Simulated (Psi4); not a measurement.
**B3LYP/6-31G(d) (spherical functions) run of C3H6O2 (ethyl formate)**

What is the energy change on altering one bond length of C3H6O2 (ethyl formate) at B3LYP/6-31G* (spherical functions)? 

Program for the calculation: Psi4 1.11.

**1. The molecule**

The species is C3H6O2 (11 atoms), meant as a singlet with charge 0. SMILES: `CCOC=O`. The shape is that of a PBE0-D4/def2-TZVP optimisation. This is one conformer, not always the lowest.

Bond lengths: C1–C2 1.508 Å, C2–O3 1.438 Å, O3–C4 1.329 Å, C4–O5 1.197 Å, C1–H6 1.092 Å, C1–H7 1.091 Å, C1–H8 1.092 Å, C2–H9 1.091 Å, C2–H10 1.090 Å, C4–H11 1.100 Å. Some angles: C1–C2–O3 111.3°, C2–O3–C4 116.4°, O3–C4–O5 126.3°, C1–C2–H9 111.3°, C1–C2–H10 111.5°, O3–C2–H9 108.7°, O3–C2–H10 104.4°, C2–C1–H6 109.6°, C2–C1–H7 110.8°, C2–C1–H8 110.9°.

**2. Energy and forces at B3LYP/6-31G(d) (spherical functions)**

Input file job.dat:

```
memory 1600 mb

molecule geom {
  0 1
  C     -0.299500    -0.524900     1.232400
  C      0.160800     0.664100     0.426200
  O     -0.490700     0.711500    -0.855000
  C      0.057300    -0.014800    -1.824100
  O      1.038300    -0.694200    -1.733000
  H      0.156600    -0.494600     2.224600
  H     -0.004700    -1.457900     0.750600
  H     -1.384300    -0.515300     1.354300
  H      1.240500     0.642300     0.270000
  H     -0.114700     1.603600     0.905800
  H     -0.534200     0.107100    -2.743600
  symmetry c1
  no_reorient
  no_com
}

set puream true
set e_convergence 1e-09
set d_convergence 1e-08
set scf_type pk
set dft_radial_points 99
set dft_spherical_points 590

e, wfn = gradient('b3lyp/6-31G*', return_wfn=True)
oeprop(wfn, 'MAYER_INDICES', 'WIBERG_LOWDIN_INDICES', 'DIPOLE', title='B3LYP')
print_variables()
```

On the command line:

```
$ psi4 job.dat job.out -n 1
```

job.out:

```text
[...]
  Running in c1 symmetry.
[...]
  Nuclear repulsion =  181.403757946155991
[...]
  Multiplicity = 1
[...]
  Nalpha       = 20
  Nbeta        = 20
[...]
    Number of basis functions: 82
[...]
   @RKS iter   1:  -268.08694826492729   -3.15937e-01   9.70975e-03 ADIIS/DIIS
[...]
   @RKS iter  12:  -268.37640916642397   -3.75167e-12   7.75904e-09 DIIS
[...]
    Orbital Energies [Eh]
    ---------------------
    Doubly Occupied:
       1A    -19.192486     2A    -19.138341     3A    -10.309406
       4A    -10.239684     5A    -10.177178     6A     -1.111589
       7A     -1.024883     8A     -0.780356     9A     -0.674375
      10A     -0.578465    11A     -0.535534    12A     -0.481184
      13A     -0.461659    14A     -0.448021    15A     -0.408743
      16A     -0.388904    17A     -0.376340    18A     -0.345103
      19A     -0.305207    20A     -0.280424
[...]
  @RKS Final Energy:  -268.37640916642397
   => Energetics <=
    Nuclear Repulsion Energy =            181.4037579461559915
    One-Electron Energy =                -724.2706173052361009
    Two-Electron Energy =                 303.4054375636133614
    DFT Exchange-Correlation Energy =     -28.9149873709572809
    Empirical Dispersion Energy =           0.0000000000000000
    VV10 Nonlocal Energy =                  0.0000000000000000
    Total Energy =                       -268.3764091664240254
[...]
  -Total Gradient:
     Atom            X                  Y                   Z
    ------   -----------------  -----------------  -----------------
       1        0.001282089676     0.003589946849    -0.003058206769
       2       -0.004189006743    -0.004260962946    -0.002484946894
       3        0.008541854342    -0.007002162211    -0.001529161922
       4        0.010636858960    -0.004610829012     0.009246257845
       5       -0.017105813510     0.012249344621    -0.000543238443
       6       -0.000840576303     0.000263213069    -0.002426200027
       7       -0.000440072443     0.001811840796     0.000879429706
       8        0.002283824075     0.000327496109    -0.000294774141
       9       -0.001452699375    -0.000257190856    -0.000048219146
      10        0.000276546311    -0.001616343055    -0.000794309381
      11        0.001009564134    -0.000492107779     0.001056198888
[...]
 Multipole Moments:
 ------------------------------------------------------------------------------------
     Multipole            Electronic (a.u.)      Nuclear  (a.u.)        Total (a.u.)
 ------------------------------------------------------------------------------------
 L = 1.  Multiply by 2.5417464519 to convert [e a0] to [Debye]
 Dipole X            :         -6.5586135            6.1446335           -0.4139801
 Dipole Y            :         -1.0813647            1.4550891            0.3737245
 Dipole Z            :         36.2634109          -35.7825311            0.4808798
 Magnitude           :                                                    0.7364067
[...]
```

Wall time 29 s (1 thread of Intel Xeon Platinum 8488C (Sapphire Rapids), shared host); peak memory 0.95 GiB.

**3. The distorted shape, same level**

Input file c3h6o2.py:

```python
import psi4

psi4.set_memory(1600000000)
psi4.set_num_threads(1)
psi4.core.set_output_file('c3h6o2.out', False)

geom = psi4.geometry("""
0 1
C     -0.463918    -0.306986     1.523162
C     -0.003618     0.882014     0.716962
O     -0.655118     0.929414    -0.564238
C      0.057300    -0.014800    -1.824100
O      1.038300    -0.694200    -1.733000
H     -0.007818    -0.276686     2.515362
H     -0.169118    -1.239986     1.041362
H     -1.548718    -0.297386     1.645062
H      1.076082     0.860214     0.560762
H     -0.279118     1.821514     1.196562
H     -0.534200     0.107100    -2.743600
symmetry c1
no_reorient
no_com
""")

options = {'basis': '6-31G*', 'reference': 'rks', 'puream': True, 'e_convergence': 1e-09, 'd_convergence': 1e-08, 'scf_type': 'pk', 'dft_radial_points': 99, 'dft_spherical_points': 590}
psi4.set_options(options)

result, w = psi4.gradient('b3lyp', return_wfn=True)
psi4.oeprop(w, 'WIBERG_LOWDIN_INDICES', 'MULLIKEN_CHARGES', 'DIPOLE')
print('gradient / Eh bohr^-1')
print(result.np.round(6))
print(f'energy = {w.energy():.10f} Eh')
```

On the command line:

```
$ python c3h6o2.py
```

c3h6o2.out, cut to the lines that bear on the results:

```text
[...]
  Running in c1 symmetry.
[...]
  Nuclear repulsion =  169.882802511295239
[...]
  Multiplicity = 1
[...]
  Nalpha       = 20
  Nbeta        = 20
[...]
    Number of basis functions: 82
[...]
   @RKS iter   1:  -268.00982514851592   -6.69081e-01   1.00011e-02 DIIS/ADIIS
[...]
   @RKS iter  13:  -268.32522679038169   -2.10321e-12   4.83594e-09 DIIS
[...]
    Orbital Energies [Eh]
    ---------------------
    Doubly Occupied:
       1A    -19.200015     2A    -19.156372     3A    -10.342898
       4A    -10.220346     5A    -10.164149     6A     -1.096022
       7A     -0.975435     8A     -0.742050     9A     -0.640878
      10A     -0.591285    11A     -0.501720    12A     -0.481636
      13A     -0.448468    14A     -0.432987    15A     -0.413693
      16A     -0.389288    17A     -0.364471    18A     -0.346447
      19A     -0.284462    20A     -0.267782
[...]
  @RKS Final Energy:  -268.32522679038169
   => Energetics <=
    Nuclear Repulsion Energy =            169.8828025112952389
    One-Electron Energy =                -701.6096820213832643
    Two-Electron Energy =                 292.1840367348780774
    DFT Exchange-Correlation Energy =     -28.7823840151717185
    Empirical Dispersion Energy =           0.0000000000000000
    VV10 Nonlocal Energy =                  0.0000000000000000
    Total Energy =                       -268.3252267903816346
[...]
  -Total Gradient:
     Atom            X                  Y                   Z
    ------   -----------------  -----------------  -----------------
       1       -0.000366000539     0.001845875050    -0.005662995281
       2        0.000232149905     0.006117084321     0.021264680554
       3       -0.027893090981     0.041163514688     0.065627075425
       4        0.001952201817    -0.019543116260    -0.056144009450
       5        0.023500367334    -0.020651640470    -0.008012036221
       6       -0.000787165907     0.001501285628    -0.003681245159
       7       -0.000174949298     0.002545670134     0.001175496655
       8        0.002209527156     0.000362345920     0.000424205279
       9       -0.005293404592    -0.000915461253    -0.003167262986
      10       -0.000433809650    -0.003928507691    -0.001624900919
      11        0.007054053167    -0.008503424022    -0.010202041952
[...]
```

The script printed:

```text
gradient / Eh bohr^-1
[[-0.000366  0.001846 -0.005663]
 [ 0.000232  0.006117  0.021265]
 [-0.027893  0.041164  0.065627]
 [ 0.001952 -0.019543 -0.056144]
 [ 0.0235   -0.020652 -0.008012]
 [-0.000787  0.001501 -0.003681]
 [-0.000175  0.002546  0.001175]
 [ 0.00221   0.000362  0.000424]
 [-0.005293 -0.000915 -0.003167]
 [-0.000434 -0.003929 -0.001625]
 [ 0.007054 -0.008503 -0.010202]]
energy = -268.3252267904 Eh
```

Wall time 29 s (1 thread of Intel Xeon Platinum 8488C (Sapphire Rapids), shared host); peak memory 0.93 GiB.

**4. Summary of results**

Level: B3LYP/6-31G* (spherical functions).

| quantity | value |
| --- | --- |
| first shape: total energy | -268.37641 Eh |
| first shape: dipole moment | 1.87 D |
| first shape: HOMO energy | -7.63 eV |
| first shape: LUMO energy | 0.34 eV |
| first shape: HOMO–LUMO gap | 7.97 eV |
| first shape: largest force on an atom | 1.082 eV/Å |
| distorted shape: total energy | -268.32523 Eh |
| distorted shape: dipole moment | 0.48 D |
| distorted shape: HOMO energy | -7.29 eV |
| distorted shape: LUMO energy | -1.09 eV |
| distorted shape: HOMO–LUMO gap | 6.19 eV |
| distorted shape: largest force on an atom | 4.234 eV/Å |
| energy change with the O3–C4 bond stretched from 1.329 to 1.728 Å | 1.393 eV |

**Reading.** With the O3–C4 bond stretched from 1.329 to 1.728 Å the energy rises by 1.39 eV (134 kJ/mol). The first shape isn't relaxed at this level, so the change isn't measured from a minimum. The largest force (first shape) is 1.08 eV/Å: the shape isn't a stationary point for this species at this level. Mulliken charges (distorted shape) run from -0.51 on O3 to +0.34 on C4.
